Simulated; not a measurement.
The input, for the program:

```yaml
crystal:
  periodic: [false, false, false]
  atoms:
    - {symbol: In, position_ang: [0.000000, 0.029298, -0.066147]}
    - {symbol: H, position_ang: [0.000000, -2.969264, -0.475807]}
    - {symbol: H, position_ang: [0.661417, -0.184109, 4.005444]}
    - {symbol: H, position_ang: [-0.661417, -0.184109, 4.005444]}
basis:
  gaussian: {orbitals: def2-SVP}
magnetization: {spin_polarized: false, initial_magnetization: 2}
correlation: {active_space: {window: {electrons: 12, orbitals: 7}, states: [{multiplicity: 3, weights: [1, 0.5, 1, 1]}]}}
charge: 1
output: {forces: true}
```

```sh
$ dft run in.yaml --threads 1 --pin off --events-out ev --progress --plain --max-ram 2393MiB
```

How does this run end?

Refused. The input was made wrong on purpose (unknown input key), so the run isn't a sound calculation of what was asked.
```
Error: YAML parse error: error: line 12 column 1: unknown field `charge`, expected one of crystal, accuracy, basis, kpoints, hamiltonian, magnetization, projection, total_charge, correlation, batch, efield, external_charges, scf, relax, neb, saddle, md, ramp, phonons, dielectric, real_time, elastic, magnetic_configurations, gw, evaluate, workflow, output, checkpoint, execution
  --> <input>:12:1
   |
10 | magnetization: {spin_polarized: false, initial_magnetization: 2}
11 | correlation: {active_space: {window: {electrons: 12, orbitals: 7}…
12 | charge: 1
   | ^ unknown field `charge`, expected one of crystal, accuracy, basis, kpoints, hamiltonian, magnetization, projection, total_charge, correlation, batch, efield, external_charges, scf, relax, neb, saddle, md, ramp, phonons, dielectric, real_time, elastic, magnetic_configurations, gw, evaluate, workflow, output, checkpoint, execution
13 | output: {forces: true}
   |
```

The run behind this (4 atoms in its input) lasted 0.03 s of wall time on one thread of Arm Neoverse V2. The host was shared with other jobs. The program was a development build.
